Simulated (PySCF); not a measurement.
**Level sweep**

Species: C5H8.
SMILES: `C=C/C=C\C`

PySCF, dipoles from the SCF density, polarisabilities from static response with core orbitals frozen. One conformer (not necessarily the lowest) at the PBE0-D3(BJ)/def2-SVP geometry, without solvent, vibrations or thermal averaging.

The anisotropy is √(½[(α1 − α2)² + (α2 − α3)² + (α3 − α1)²]).

| level | μ (D) | α (Å³) | anisotropy (Å³) |
| --- | --- | --- | --- |
| LDA/def2-SVPD | 0.679 | 10.63 | 8.62 |
| PBE/def2-SVPD | 0.627 | 10.50 | 8.61 |
| B3LYP/def2-SVPD | 0.589 | 10.35 | 8.53 |
| PBE0/def2-SVPD | 0.594 | 10.24 | 8.42 |
| BHandHLYP/def2-SVPD | 0.564 | 10.14 | 8.45 |
| CAM-B3LYP/def2-SVPD | 0.576 | 10.20 | 8.32 |
| wB97X-D/def2-SVPD | 0.581 | 10.23 | 8.25 |
| LC-wPBE/def2-SVPD | 0.557 | 9.90 | 7.99 |
| HF/def2-SVPD | 0.552 | 10.09 | 8.65 |
| PBE0/6-31G* | 0.539 | 8.43 | 9.33 |
| PBE0/6-31+G* | 0.618 | 9.81 | 8.83 |
| PBE0/def2-SVP | 0.598 | 8.91 | 9.14 |
| PBE0/aug-cc-pVDZ | 0.621 | 10.54 | 8.50 |
| PBE0/def2-TZVP | 0.605 | 9.96 | 8.88 |
| PBE0/def2-TZVPD | 0.614 | 10.50 | 8.47 |

The dipole runs from 0.54 D (PBE0/6-31G*) to 0.68 D (LDA/def2-SVPD). No reference polarisability is at hand; against PBE0 in the largest diffuse basis at hand (def2-TZVPD) the other PBE0 rows deviate by 6-31G* -20%, 6-31+G* -7%, def2-SVP -15%, def2-SVPD -2%, aug-cc-pVDZ 0%, def2-TZVP -5%. In one basis (def2-SVPD) the functionals order the polarisability from LC-wPBE (lowest) to LDA (highest), a spread of 7%. With PBE0 the polarisability is 9.10 Å³ without diffuse functions (mean of 6-31G*, def2-SVP and def2-TZVP) and 10.27 Å³ with them (mean of 6-31+G*, def2-SVPD, aug-cc-pVDZ and def2-TZVPD).

Timing: 15 timed runs behind this (inputs of 13 atoms) needed 5 to 45 s of wall time each (median 22 s), on one thread of Intel Xeon Platinum 8488C (where recorded). Of these: TDDFT PBE0/6-31G*, 5 s; TDDFT PBE0/def2-TZVP, 17 s; TDDFT BHandHLYP/def2-SVPD, 21 s; TDDFT wB97X-D/def2-SVPD, 23 s; TDDFT CAM-B3LYP/def2-SVPD, 27 s; TDDFT PBE0/def2-TZVPD, 45 s. This isn't a like-for-like benchmark. Some hosts were shared with other jobs, which can slow a run.
